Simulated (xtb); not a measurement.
xtb input (GFN2-xTB):

```bash
xtb mol.xyz --gfn 2 --sp --chrg 0 --uhf 0
```
mol.xyz:
```
3

S     -0.00000000    -0.00000000    -1.55270754
C      0.00000000     0.00000000     0.00000000
S      0.00000000     0.00000000     1.55270754
```

End of the output:

```
         :::::::::::::::::::::::::::::::::::::::::::::::::::::
         ::                     SUMMARY                     ::
         :::::::::::::::::::::::::::::::::::::::::::::::::::::
         :: total energy              -8.610827813681 Eh    ::
         :: gradient norm              0.004132720655 Eh/a0 ::
         :: HOMO-LUMO gap              3.223363454780 eV    ::
         ::.................................................::
         :: SCC energy                -8.699730935989 Eh    ::
         :: -> isotropic ES            0.002004201357 Eh    ::
         :: -> anisotropic ES          0.000298702010 Eh    ::
         :: -> anisotropic XC          0.001529094134 Eh    ::
         :: -> dispersion             -0.001939445577 Eh    ::
         :: repulsion energy           0.088903122308 Eh    ::
         :: add. restraining           0.000000000000 Eh    ::
         :: total charge               0.000000000000 e     ::
         :::::::::::::::::::::::::::::::::::::::::::::::::::::

           -------------------------------------------------
          |                Property Printout                |
           -------------------------------------------------

    * Orbital Energies and Occupations

         #    Occupation            Energy/Eh            Energy/eV
      -------------------------------------------------------------
         1        2.0000           -0.7509723             -20.4350
         2        2.0000           -0.7488480             -20.3772
         3        2.0000           -0.5920724             -16.1111
         4        2.0000           -0.5174867             -14.0815
         5        2.0000           -0.5035021             -13.7010
         6        2.0000           -0.5035021             -13.7010
         7        2.0000           -0.4196277             -11.4187
         8        2.0000           -0.4196277             -11.4187 (HOMO)
         9                         -0.3011713              -8.1953 (LUMO)
        10                         -0.3011713              -8.1953
        11                         -0.2019161              -5.4944
        12                         -0.1088399              -2.9617
        13                         -0.0313874              -0.8541
        14                         -0.0313874              -0.8541
        15                         -0.0299922              -0.8161
        16                         -0.0299922              -0.8161
Note: The following floating-point exceptions are signalling: IEEE_DENORMAL
normal termination of xtb
        17                         -0.0243148              -0.6616
        18                         -0.0243148              -0.6616
        19                          0.1404718               3.8224
       ...                                ...                  ...
        22                          1.1110591              30.2335
      -------------------------------------------------------------
                  HL-Gap            0.1184564 Eh            3.2234 eV
             Fermi-level           -0.3603995 Eh           -9.8070 eV

     #   Z          covCN         q      C6AA      α(0)
     1  16 S        1.041    -0.053   141.381    20.110
     2   6 C        1.953     0.107    28.436     8.612
     3  16 S        1.041    -0.053   141.381    20.110

 Mol. C6AA /au·bohr⁶  :        847.122376
 Mol. C8AA /au·bohr⁸  :      38057.624285
 Mol. α(0) /au        :         48.831461

Wiberg/Mayer (AO) data.
largest (>0.10) Wiberg bond orders for each atom

 ---------------------------------------------------------------------------
     #   Z sym  total        # sym  WBO       # sym  WBO       # sym  WBO
 ---------------------------------------------------------------------------
     1  16 S    2.489 --     2 C    1.973     3 S    0.516
     2   6 C    3.946 --     3 S    1.973     1 S    1.973
     3  16 S    2.489 --     2 C    1.973     1 S    0.516
 ---------------------------------------------------------------------------

Topologies differ in total number of bonds
Writing topology from bond orders to xtbtopo.mol

molecular dipole:
                 x           y           z       tot (Debye)
 q only:        0.000       0.000       0.000
   full:       -0.000       0.000       0.000       0.000
molecular quadrupole (traceless):
                xx          xy          yy          xz          yz          zz
 q only:        0.459       0.000       0.459       0.000       0.000      -0.918
  q+dip:        0.414       0.000       0.414      -0.000       0.000      -0.829
   full:        0.820       0.000       0.820       0.000       0.000      -1.640

           -------------------------------------------------
          | TOTAL ENERGY               -8.610827813681 Eh   |
          | GRADIENT NORM               0.004132720655 Eh/α |
          | HOMO-LUMO GAP               3.223363454780 eV   |
           -------------------------------------------------

------------------------------------------------------------------------
------------------------------------------------------------------------
 total:
 SCF:
```
